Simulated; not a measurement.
I need harmonic frequencies at the relaxed geometry of C4H3ClS, SMILES Clc1cccs1. Use the DFT code, driven from Python. Use (for the species named): Hartree-Fock, 6-31G* basis, multiplicity 1.

```yaml
atoms:
  - { symbol: Cl, position_ang: [1.6783, 0.9261, -2.2755] }
  - { symbol: C, position_ang: [0.6019, 0.5046, -0.9902] }
  - { symbol: C, position_ang: [0.7332, -0.5774, -0.1817] }
  - { symbol: C, position_ang: [-0.2054, -0.6398, 0.7983] }
  - { symbol: C, position_ang: [-1.1789, 0.3786, 0.6497] }
  - { symbol: S, position_ang: [-0.7624, 1.4511, -0.6248] }
  - { symbol: H, position_ang: [1.6091, -1.2828, -0.2476] }
  - { symbol: H, position_ang: [-0.3274, -1.4042, 1.5516] }
  - { symbol: H, position_ang: [-2.0599, 0.5973, 1.3032] }
```

The script, `freq_c4h3cls.py`:
```python
# -*- coding: utf-8 -*-
"""Vibrations of C4H3ClS."""

import dft as az
from ase import Atoms
from ase.thermochemistry import IdealGasThermo
import numpy as np

geometry_ang = [
    ("Cl", (1.6783, 0.9261, -2.2755)),
    ("C", (0.6019, 0.5046, -0.9902)),
    ("C", (0.7332, -0.5774, -0.1817)),
    ("C", (-0.2054, -0.6398, 0.7983)),
    ("C", (-1.1789, 0.3786, 0.6497)),
    ("S", (-0.7624, 1.4511, -0.6248)),
    ("H", (1.6091, -1.2828, -0.2476)),
    ("H", (-0.3274, -1.4042, 1.5516)),
    ("H", (-2.0599, 0.5973, 1.3032)),
]
geometry = az.Crystal.molecule()
for symbol, xyz in geometry_ang:
    geometry = geometry.atom(symbol, xyz)

calculation = (
    geometry.calculation()
    .basis(gaussian="6-31G*")
    .functional("hf")
)
symbols = [site.symbol for site in geometry.cartesian_sites]
start = np.array([site.position_ang for site in geometry.cartesian_sites], dtype=float)
def progress(event):
    if event["event"] == "relax_step":
        row = event["data"]
        print(f"step {row['step']:3d}  E = {row['lagrangian_ev']:.6f} eV  max force {row['allowed_force_max_ev_ang']:.4f} eV/A")


report = calculation.relax(force_tolerance=0.003).session().plan().execute(on_event=progress).report
end = np.array(report["positions_ang"])

print("bond        before    after (A)")
for i, j in [(0, 1), (1, 2), (1, 5), (2, 3), (2, 6), (3, 4), (3, 7), (4, 5), (4, 8)]:
    d0, d1 = (np.linalg.norm(xyz[i] - xyz[j]) for xyz in (start, end))
    print(f"{symbols[i]}{i}-{symbols[j]}{j}".ljust(10), f"{d0:8.4f} {d1:8.4f}")

# same settings at the minimum
minimum = az.Crystal.molecule()
for symbol, xyz in zip(symbols, end):
    minimum = minimum.atom(symbol, xyz.tolist())
vibrating = (
    minimum.calculation()
    .basis(gaussian="6-31G*")
    .functional("hf")
    .phonons(temperatures=(298.15, 498.15, 100))
)
vib = vibrating.run().report["vibrations"]
sums = vib["harmonic_sums"]
modes = [m["omega_inv_cm"] for m in sums["modes_at_gamma"] if m["rigid_motion"] == "no"]
print("frequencies (1/cm):", " ".join(f"{w:.0f}" for w in modes))
print("imaginary modes:", sum(w < 0 for w in modes), " zero-point energy:", round(sums["zero_point_energy_ev"], 4), "eV")
# rigid rotor and ideal gas, symmetry number taken as one
gas = IdealGasThermo(vib_energies=[w / 8065.544 for w in modes if w > 0], geometry="linear" if len(modes) == 3 * len(symbols) - 5 else "nonlinear",
                     atoms=Atoms(symbols, positions=end), symmetrynumber=1, spin=0.0)
print(f"H(298 K) - E = {gas.get_enthalpy(298.15, verbose=False):.4f} eV")
print(f"S(298 K, 1 bar) = {96485.33 * gas.get_entropy(298.15, 1e5, verbose=False):.1f} J/(mol K) with symmetry number 1")
```

```console
$ python freq_c4h3cls.py
step   1  E = -27488.115956 eV  max force 5.0737 eV/A
step   2  E = -27488.373817 eV  max force 1.9176 eV/A
step   3  E = -27488.485207 eV  max force 0.7488 eV/A
step   4  E = -27488.498362 eV  max force 0.3813 eV/A
step   5  E = -27488.503730 eV  max force 0.0627 eV/A
step   6  E = -27488.504276 eV  max force 0.0335 eV/A
step   7  E = -27488.504322 eV  max force 0.0095 eV/A
step   8  E = -27488.504337 eV  max force 0.0032 eV/A
step   9  E = -27488.504338 eV  max force 0.0023 eV/A
bond        before    after (A)
Cl0-C1       1.7287   1.7211
C1-C2        1.3571   1.3420
C1-S5        1.7002   1.7295
C2-C3        1.3584   1.4373
C2-H6        1.1266   1.0724
C3-C4        1.4167   1.3435
C3-H7        1.0801   1.0732
C4-S5        1.7170   1.7281
C4-H8        1.1185   1.0708
frequencies (1/cm): 233 282 469 516 607 702 799 802 914 968 1049 1108 1131 1218 1376 1507 1616 1754 3402 3422 3445
imaginary modes: 0  zero-point energy: 1.6936 eV
H(298 K) - E = 1.8519 eV
S(298 K, 1 bar) = 310.4 J/(mol K) with symmetry number 1
```

Total energies depend on the basis set; only differences at equal settings carry meaning. The frequencies are harmonic and unscaled, in a modest basis. The entropy takes a symmetry number of 1; a symmetric molecule's is lower by R ln(sigma). Run time: 2.8 min on 1 thread of Arm Neoverse V2, with other jobs on the host, peak memory 0.35 GiB.

(A comment or docstring line of the script was reworded after the run, the code is as it ran; lines on the test bed's own set-up are left out of the output.)
